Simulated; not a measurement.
Geometry (Å), basis def2-TZVPD:
```xyz
2

F      0.00000     0.00000    -1.00770
Cl     0.00000     0.00000     0.53349
```

Output of a run of the program:

```
Functional definition: B3LYP
integrals: 0.02 GiB planned
493 factors; their error is unknown
mean field: 0.24 GiB planned
mean field evaluation 1: about -15217.0383 eV, gradient 5.7e1 eV
mean field evaluation 2: about -15152.6215 eV, gradient 1.4e2 eV
mean field evaluation 4: about -15226.5980 eV, gradient 5.6e0 eV
mean field evaluation 8: about -15226.7313 eV, gradient 1.1e-1 eV
mean field evaluation 16: about -15226.7314 eV, gradient 1.9e-5 eV
mean field -15226.73137983 eV, -559.5720571595 hartree, gradient 1.9e-5 eV, S^2 0.753605; 0 other end points of the search recorded, 0 dependent functions left out
the calculation of the forces begins
reference -15226.73152852 eV, -559.5720626238 hartree; 13, 12 occupied and 73, 74 virtual orbitals, 493 factors
Total energy: -15226.73152852 eV, -559.5720626238 hartree
Atom 0 at    -0.000000    -0.000000    -1.007704 Å, force    -0.000000     0.000000    -0.031411 eV/Å
Atom 1 at     0.000000     0.000000     0.533491 Å, force     0.000000    -0.000000     0.031411 eV/Å
Dipole moment:    -0.000000     0.000000     0.349683 e Å
```

Task: Write an input that produces this run.

Result: One answer among several that fit: 
Input:
```yaml
crystal:
  periodic: [false, false, false]
  atoms:
    - {symbol: F, position_ang: [-0.00000000, -0.00000000, -1.00770435]}
    - {symbol: Cl, position_ang: [0.00000000, 0.00000000, 0.53349054]}
basis:
  gaussian:
    orbitals: def2-TZVPD
hamiltonian:
  xc: {name: B3LYP}
total_charge: 1
magnetization: {spin_polarized: true, initial_magnetization: 1}
output: {forces: true}
```
